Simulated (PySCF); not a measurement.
Gas-phase reaction: 4 H2SiO + H2 + 2 F2 → 4 SiH2F + 2 HO2

Method: PySCF energies plus ideal-gas RRHO corrections (1 bar). † marks an energy on the PBE0/def2-TZVP geometry and frequencies; other levels use their own. CCSD(T) freezes the core. 6-31G* has spherical d functions here. Open shells (unrestricted): SiH2F (multiplicity 2), HO2 (multiplicity 2); the rest are closed-shell singlets. B3LYP is the form with VWN-RPA correlation. H2SiO, SiH2F: computed as isolated molecules; such fragments, hydroxides, amides, oligomers or adducts are transient or little studied in the gas. CCSD(T) isn't extrapolated to the basis-set limit; its ΔH°(298 K) is -342.8 kJ in def2-SVP and -312.3 kJ in def2-TZVPP. The harmonic model lacks anharmonicity and excited electronic states, which grow with temperature; levels with a mode under 35 cm⁻¹ are left out. Warning, large T1 diagnostic: H2SiO (CCSD(T)/def2-TZVPP†).

```json
[
 {"level": "B3LYP/6-31G*", "ΔE electronic, kJ": "-366", "ΔH°(298 K), kJ": "-347", "ΔS°(298 K), J/K": "-18", "ΔG°(1600 K), kJ": "-306"},
 {"level": "CCSD(T)/def2-TZVPP†", "ΔE electronic, kJ": "-333", "ΔH°(298 K), kJ": "-312", "ΔS°(298 K), J/K": "-18", "ΔG°(1600 K), kJ": "-271"},
 {"level": "HF/def2-TZVP†", "ΔE electronic, kJ": "-789", "ΔH°(298 K), kJ": "-768", "ΔS°(298 K), J/K": "-18", "ΔG°(1600 K), kJ": "-727"},
 {"level": "PBE/def2-TZVP†", "ΔE electronic, kJ": "-347", "ΔH°(298 K), kJ": "-327", "ΔS°(298 K), J/K": "-18", "ΔG°(1600 K), kJ": "-286"},
 {"level": "PBE0/def2-QZVP†", "ΔE electronic, kJ": "-457", "ΔH°(298 K), kJ": "-437", "ΔS°(298 K), J/K": "-18", "ΔG°(1600 K), kJ": "-395"},
 {"level": "PBE0/def2-TZVP", "ΔE electronic, kJ": "-447", "ΔH°(298 K), kJ": "-426", "ΔS°(298 K), J/K": "-18", "ΔG°(1600 K), kJ": "-385"},
 {"level": "r2SCAN/def2-TZVP†", "ΔE electronic, kJ": "-421", "ΔH°(298 K), kJ": "-400", "ΔS°(298 K), J/K": "-18", "ΔG°(1600 K), kJ": "-359"}
]
```
ΔH° is lowest at HF/def2-TZVP† and highest at CCSD(T)/def2-TZVPP†. No reference value is set beside these.
